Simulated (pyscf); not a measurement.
Substitution at C: H₃C–CH=O (SMILES CC=O) + H₃C–OH₂⁺ (SMILES C[OH2+]) → H₃C–CH=O⁺–CH₃ (SMILES CC=[O+]C) + H₂O (SMILES O)

Gas phase, singlet surface, charge 1. Bonds broken: C8–O9. Bonds formed: O3–C8. PySCF, gas phase, ωB97X-D3(BJ)/def2-SVP geometries.

Transition state (Å):

```xyz
14

C     -0.6749     0.1416    -1.7238
C     -1.0820    -1.0842    -0.9841
O     -0.9343    -1.2896     0.2125
H     -1.5642     0.5643    -2.2212
H      0.0162    -0.1491    -2.5330
H     -0.2057     0.9017    -1.0856
H     -1.5661    -1.8895    -1.5768
C     -0.1166    -0.1193     1.6357
O      0.6429     0.9395     3.0219
H     -0.3628    -0.9559     2.2857
H     -0.8602     0.6489     1.4321
H      0.8251    -0.1125     1.0902
H      0.0399     1.2067     3.7347
H      1.4353     0.5772     3.4509
```

One imaginary mode, 457i cm⁻¹; descent along it reached the two sides named, in the forms told below.

```json
[
 {"bond": "C8–O9", "change": "breaks", "reactant side (Å)": "1.519", "saddle": "1.903", "product side": "2.7"},
 {"bond": "O3–C8", "change": "forms", "reactant side (Å)": "2.589", "saddle": "2.016", "product side": "1.483"}
]
```

Electronic energies relative to the separated reactants (eV):

```json
[
 {"level": "ωB97X-D3(BJ)/def2-TZVP", "barrier": "-0.28", "reaction energy": "-0.78", "reverse barrier": "0.50"},
 {"level": "PBE/def2-TZVP", "barrier": "-0.44", "reaction energy": "-0.80", "reverse barrier": "0.36"},
 {"level": "r²SCAN/def2-TZVP", "barrier": "-0.44", "reaction energy": "-0.82", "reverse barrier": "0.37"},
 {"level": "B3LYP-D3(BJ)/def2-TZVP", "barrier": "-0.43", "reaction energy": "-0.80", "reverse barrier": "0.38"},
 {"level": "PBE0-D3(BJ)/def2-TZVP", "barrier": "-0.32", "reaction energy": "-0.80", "reverse barrier": "0.48"},
 {"level": "M06-2X/def2-TZVP", "barrier": "-0.20", "reaction energy": "-0.77", "reverse barrier": "0.57"},
 {"level": "ωB97M-D3(BJ)/def2-TZVP", "barrier": "-0.31", "reaction energy": "-0.76", "reverse barrier": "0.45"},
 {"level": "HF/def2-TZVP", "barrier": "-0.07", "reaction energy": "-0.77", "reverse barrier": "0.70"}
]
```

With ωB97M-D3(BJ)/def2-TZVP energies and thermal terms (ideal gas, 1 atm, RRHO with modes under 100 cm⁻¹ raised to 100, one conformer, R ln 2 for rigid chiral ones), in eV:

```
T (K)    ΔH‡   ΔG‡     ΔH     ΔG
-----  -----  ----  -----  -----
298    -0.31  0.13  -0.78  -0.73
600    -0.27  0.56  -0.76  -0.69
900    -0.23  0.96  -0.75  -0.66
1200   -0.20  1.35  -0.75  -0.63
```

On the reactant side the descent ends in a bound adduct, 0.60 eV under the separated species and 0.32 eV under the saddle at ωB97X-D3(BJ)/def2-TZVP. On the product side the descent ends in a bound adduct, 0.35 eV under the separated species and 0.85 eV under the saddle at ωB97X-D3(BJ)/def2-TZVP. At ωB97X-D3(BJ), PBE, r²SCAN, B3LYP-D3(BJ), PBE0-D3(BJ), M06-2X, ωB97M-D3(BJ), HF the saddle lies under the separated reactants, which points to a path from their complex (located at ωB97X-D3(BJ) alone). This is the saddle that the search found; another between the same sides may lie lower. The angle at the attacked C is 178°.
